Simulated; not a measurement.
Results of RPBE (PAW) for chalcopyrite AgAlSe2.

Run with plane-wave cutoff 520 eV, 8×8×8 k mesh, Fermi–Dirac smearing 0.01 eV, no spin polarisation, scalar-relativistic PAW data made under PBE.

Computed at the level's own relaxed cell.

Task: Give the computed pressure derivative B′ of the bulk modulus, lattice parameter c and volume per atom.

Result: 
* **pressure derivative B′ of the bulk modulus**: 4.9
* **lattice parameter c**: 11.205 Å
* **volume per atom**: 26.28 Å³/atom

Note: the cell is over a tenth larger than the published one: the level's own overestimate first of all, though another phase or state, or a fault of the published cell, is possible; the bulk modulus comes from volumes at which shape and atoms were relaxed.

Computing time: very roughly 40 core-minutes.
